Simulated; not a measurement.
Input (B3LYP-D3(BJ)/def2-TZVP):

Input:
```yaml
crystal:
  periodic: [false, false, false]
  atoms:
    - {symbol: C, position_ang: [0.83498767, -0.37531297, 0.05793890]}
    - {symbol: C, position_ang: [-0.35267103, 0.58398133, 0.03185363]}
    - {symbol: N, position_ang: [-1.62692521, 0.05418521, -0.15202229]}
    - {symbol: H, position_ang: [1.76438243, 0.16823340, 0.21306582]}
    - {symbol: H, position_ang: [0.71755269, -1.09861028, 0.86376633]}
    - {symbol: H, position_ang: [0.90279377, -0.91770447, -0.88414804]}
    - {symbol: H, position_ang: [-0.20825408, 1.35089242, -0.75232523]}
    - {symbol: H, position_ang: [-0.38508395, 1.18111149, 0.96211328]}
    - {symbol: H, position_ang: [-1.61204926, -0.95753465, -0.26448854]}
basis:
  gaussian:
    orbitals: def2-TZVP
hamiltonian:
  xc: b3lyp
  dispersion: d3bj
magnetization: {spin_polarized: true, initial_magnetization: 1}
relax: {f_tol: 0.002, max_steps: 150}
```

End of the output:

```
mean field -3661.69531448 eV, -134.5648208211 hartree, gradient 2.7e-5 eV, S^2 0.753780; 0 other end points of the search recorded, 0 dependent functions left out
the calculation of the forces begins
reference -3661.69554085 eV, -134.5648291397 hartree; 13, 12 occupied and 116, 117 virtual orbitals, 779 factors
relax step  16: F+E_penalty+E_count = -3661.90823144 eV  Δ(F+E_penalty+E_count) = -4.114e-5 eV  max|allowed force component| = 1.046e-2 eV/Å  Δτ_max = 0.0087 Å  (35 SCF iters, accepted)
these checks for a lower state are left out or cut short: starts, cluster_reference, orbital_swaps, neighbouring_geometries, increment
integrals: 0.03 GiB planned
779 factors; their error is unknown
mean field: 0.51 GiB planned
mean field -3661.69532006 eV, -134.5648210261 hartree, gradient 2.1e-5 eV, S^2 0.753778; 0 other end points of the search recorded, 0 dependent functions left out
the calculation of the forces begins
reference -3661.69554639 eV, -134.5648293434 hartree; 13, 12 occupied and 116, 117 virtual orbitals, 779 factors
relax step  17: F+E_penalty+E_count = -3661.90823858 eV  Δ(F+E_penalty+E_count) = -7.142e-6 eV  max|allowed force component| = 1.683e-3 eV/Å  Δτ_max = 0.0034 Å  (35 SCF iters, accepted)
integrals: 0.03 GiB planned
779 factors; their error is unknown
mean field: 0.51 GiB planned
mean field evaluation 160: about -3661.6953 eV, gradient 2.7e-4 eV
mean field -3661.69532006 eV, -134.5648210261 hartree, gradient 1.4e-5 eV, S^2 0.753778; 1 other end points of the search recorded, 0 dependent functions left out
the calculation of the forces begins
reference -3661.69554639 eV, -134.5648293434 hartree; 13, 12 occupied and 116, 117 virtual orbitals, 779 factors
Total energy: -3661.90846491 eV, -134.5726539546 hartree
Atom 0 at     0.834191    -0.375757     0.094500 Å, force    -0.000296     0.000782    -0.000067 eV/Å
Atom 1 at    -0.358940     0.584960     0.098399 Å, force    -0.000437    -0.000535    -0.001682 eV/Å
Atom 2 at    -1.643897    -0.060905     0.071486 Å, force     0.000216    -0.000299     0.000986 eV/Å
Atom 3 at     1.773683     0.177775     0.144632 Å, force     0.000343     0.000034     0.000077 eV/Å
Atom 4 at     0.789555    -1.046955     0.953463 Å, force    -0.000167    -0.000186    -0.000102 eV/Å
Atom 5 at     0.844775    -0.982798    -0.813786 Å, force    -0.000266     0.000014     0.000426 eV/Å
Atom 6 at    -0.290850     1.236785    -0.789575 Å, force     0.000715     0.000280     0.000326 eV/Å
Atom 7 at    -0.316360     1.245074     0.968760 Å, force    -0.000470    -0.000758    -0.000311 eV/Å
Atom 8 at    -1.597424    -0.788937    -0.652125 Å, force     0.000362     0.000668     0.000345 eV/Å
Dipole moment:     0.370871    -0.043728    -0.201951 e Å
```
